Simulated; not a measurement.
Input (HSE06/def2-TZVPD):

Input:
```yaml
crystal:
  periodic: [false, false, false]
  atoms:
    - {symbol: Si, position_ang: [0.00522298, 0.00088878, 0.13274662]}
    - {symbol: H, position_ang: [-0.03423424, 1.08488138, -0.93662313]}
    - {symbol: H, position_ang: [-0.03888754, -1.09732424, -0.92182957]}
basis:
  gaussian:
    orbitals: def2-TZVPD
hamiltonian:
  xc: {name: HSE06}
output: {forces: true}
```

Output:

```
Functional definition: HSE06
integrals: 0.01 GiB planned
398 factors; their error is unknown
integrals: 0.04 GiB planned
65 factors; integrals over basis functions are off by at most 4.6e-6 eV
mean field: 0.12 GiB planned
mean field evaluation 1: about -7903.9296 eV, gradient 9.9e0 eV
mean field evaluation 2: about -7904.2349 eV, gradient 4.8e0 eV
mean field evaluation 4: about -7904.3429 eV, gradient 2.0e-1 eV
mean field evaluation 8: about -7904.3473 eV, gradient 1.6e-3 eV
mean field -7904.34728540 eV, -290.4794049796 hartree, gradient 6.6e-5 eV, S^2 0.000000; 0 other end points of the search recorded, 0 dependent functions left out
the calculation of the forces begins
reference -7904.34731480 eV, -290.4794060598 hartree; 8, 8 occupied and 53, 53 virtual orbitals, 398 factors
Total energy: -7904.34731480 eV, -290.4794060598 hartree
Atom 0 at     0.005223     0.000889     0.132747 Å, force     0.002693     0.000458     0.068449 eV/Å
Atom 1 at    -0.034234     1.084881    -0.936623 Å, force    -0.001317     0.013572    -0.034318 eV/Å
Atom 2 at    -0.038888    -1.097324    -0.921830 Å, force    -0.001376    -0.014030    -0.034131 eV/Å
Dipole moment:    -0.001535    -0.000261    -0.039007 e Å
```
